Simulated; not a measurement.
System: CH₄N, charge 0, doublet. CH4N (SMILES [CH2]N, doublet).
wB97X-D3(BJ)/def2-SVP geometry:
```xyz
6

C     -0.4767    -0.4422     0.3355
N      0.4155     0.4129    -0.3082
H     -0.8636    -0.1056     1.3021
H     -1.1393    -1.0294    -0.3074
H      0.8540     0.0365    -1.1431
H      1.1001     0.8609     0.2932
```
Charge 0, spin multiplicity 2.

Hartree-Fock and CCSD correlation energies in hartree. Radicals and triplets start from unrestricted determinants; spin-orbit coupling is neglected. Cores are frozen in correlated methods. No relativity.

```json
[
 {"basis": "cc-pVTZ", "X": "3", "E(HF)": "-94.62959", "E(corr, CCSD)": "-0.39421"},
 {"basis": "cc-pVQZ", "X": "4", "E(HF)": "-94.63708", "E(corr, CCSD)": "-0.41515"},
 {"basis": "cc-pV5Z", "X": "5", "E(HF)": "-94.63925", "E(corr, CCSD)": "withheld"}
]
```

Problem. Fit E(corr) = E∞ + A/X³ to X = 3 and 4, predict X = 5, and compare with the run.

Solution. A = (-0.39421 - (-0.41515))/(1/27 - 1/64) = 0.9780; E∞ = -0.41515 - A/64 = -0.43043; at X = 5, E∞ + A/125 = -0.42261. The run gave -0.42194, 0.67 mEh above the prediction. The same form on X = 4 and 5 gives E∞ = -0.42906, 1.37 mEh above the first estimate.
